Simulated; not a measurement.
The input, for the program:

```yaml
crystal:
  periodic: [false, false, false]
  atoms:
    - {symbol: Na, position_ang: [0.000000, 0.000000, 2.373133]}
    - {symbol: Mg, position_ang: [0.000000, 0.000000, -0.312867]}
    - {symbol: H, position_ang: [0.000000, 0.000000, -2.060267]}
basis:
  gaussian: {orbitals: STO-3G}
hamiltonian: {pseudopotentials: {relativity: none}}
correlation: {method: sc_nevpt2, electrons: all, active_space: {window: {electrons: 4, orbitals: 7}}}
output: {forces: true}
```

```sh
$ dft run in.yaml --threads 1 --pin off --events-out ev --progress --plain --max-ram 2393MiB
```

(1) Roughly how long does this take on 1 thread of Arm Neoverse N1, shared host, and how much host memory?

```
179 factors; integrals over basis functions are off by at most 2.0e-4 eV
mean field evaluation 1: about -9721.3977 eV, gradient 1.7e1 eV
mean field evaluation 2: about -9721.4293 eV, gradient 1.7e1 eV
mean field evaluation 4: about -9723.6278 eV, gradient 1.4e0 eV
mean field evaluation 8: about -9723.6393 eV, gradient 5.4e-4 eV
mean field -9723.63927957 eV, -357.3371526047 hartree, gradient 4.6e-6 eV, S^2 0.000000; 0 other end points of the search recorded, 0 dependent functions left out
reference -9723.63927957 eV, -357.3371526047 hartree; 12, 12 occupied and 7, 7 virtual orbitals, 179 factors
state -9724.65335441 eV, -357.3744191678 hartree
state -9724.65335441 eV, -357.3744191678 hartree; corrected -9726.24961886 eV, -357.4330808044 hartree
the calculation of the forces begins
Total energy: -9726.24961886 eV, -357.4330808044 hartree
Atom 0 at     0.000000     0.000000     2.373133 Å, force     0.000000     0.000000    -2.485774 eV/Å
Atom 1 at     0.000000     0.000000    -0.312867 Å, force     0.000000     0.000000     0.818621 eV/Å
Atom 2 at     0.000000     0.000000    -2.060267 Å, force    -0.000000    -0.000000     1.667153 eV/Å
Dipole moment:     0.000000    -0.000000     1.577296 e Å
```

Forces (eV/Å):
```
Na   0.000  0.000 -2.486
Mg   0.000  0.000  0.819
H    0.000  0.000  1.667
```

Answers

(1) 0.87 s wall and 0.07 GiB.
